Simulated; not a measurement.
A reaction path, image by image

CH₃NOS, singlet, from CH₃NOS ([NH2][C]([OH])[S]) to CH₃NOS ([NH2][C]([O])[SH]); PBE0-D4/def2-SVP. Settings:

```yaml
hamiltonian: {xc: pbe0, dispersion: d4}
neb:
  images: 5
  climbing: true
  max_iterations: 40
  initial_path: idpp
```

First end:

H1  (0.373, -1.910, -0.528)
O2  (-0.020, -1.340, 0.146)
C3  (0.159, -0.087, -0.285)
N4  (-0.350, 0.796, 0.577)
S5  (0.916, 0.281, -1.701)
H6  (-0.798, 0.486, 1.422)
H7  (-0.280, 1.773, 0.368)
(Å)

Second end:

```
7
angstrom
H 0.8892 -1.6392 -1.4949
O -0.3296 -1.3521 0.7163
C -0.0583 -0.3357 0.1343
N -0.3557 0.9064 0.5758
S 0.8025 -0.3034 -1.4471
H -0.8390 0.9917 1.4527
H -0.1092 1.7323 0.0629
```

The ends were relaxed with PBE0-D4 in triple zeta, so they are not quite minima here (largest force components 0.31 and 0.27 eV/Å).

Energies along the converged band: It took 9 iterations. Path lengths are measured after rigid turns and shifts between images are taken out.
| image | path length (Å) | energy (kcal/mol) |
| --- | --- | --- |
| 0 | 0.00 | 0.00 |
| 1 | 0.27 | 2.91 |
| 2 | 0.54 | 14.26 |
| 3 (climbing) | 0.81 | 25.72 |
| 4 | 1.15 | 12.74 |
| 5 | 1.49 | 1.63 |
| 6 | 1.83 | -1.35 |
Energies count from the first end.

The images between the ends:
Image 1:
```xyz
7
angstrom
H 0.4298 -1.7808 -0.6427
O -0.0161 -1.3879 0.1425
C 0.1310 -0.1224 -0.2301
N -0.3631 0.8024 0.5997
S 0.9081 0.1444 -1.6746
H -0.8277 0.5727 1.4697
H -0.2620 1.7716 0.3353
```

Image 2:
```xyz
7
angstrom
H 0.4804 -1.6447 -0.7461
O -0.0324 -1.4126 0.1742
C 0.0993 -0.1568 -0.1698
N -0.3666 0.8232 0.6042
S 0.9016 -0.0281 -1.6483
H -0.8369 0.6380 1.4813
H -0.2455 1.7810 0.3042
```

Image 3:
```xyz
7
angstrom
H 0.5556 -1.5751 -0.8898
O -0.0908 -1.3896 0.2800
C 0.0683 -0.1949 -0.1097
N -0.3628 0.8515 0.5950
S 0.8936 -0.1717 -1.6217
H -0.8349 0.6824 1.4738
H -0.2289 1.7974 0.2724
```

Image 4:
```xyz
7
angstrom
H 0.6707 -1.5762 -1.1002
O -0.1787 -1.3529 0.4375
C 0.0266 -0.2423 -0.0290
N -0.3580 0.8870 0.5829
S 0.8766 -0.2788 -1.5821
H -0.8331 0.7480 1.4652
H -0.2041 1.8152 0.2256
```

Image 5:
```xyz
7
angstrom
H 0.7880 -1.6385 -1.3099
O -0.2602 -1.3409 0.5855
C -0.0154 -0.2856 0.0515
N -0.3553 0.9099 0.5759
S 0.8456 -0.3079 -1.5229
H -0.8368 0.8558 1.4636
H -0.1660 1.8071 0.1562
```

The band counts as converged below 0.05 eV/Å. The run took about 78 s on 2 CPU threads of an Intel Xeon 6975P-C (shared host).
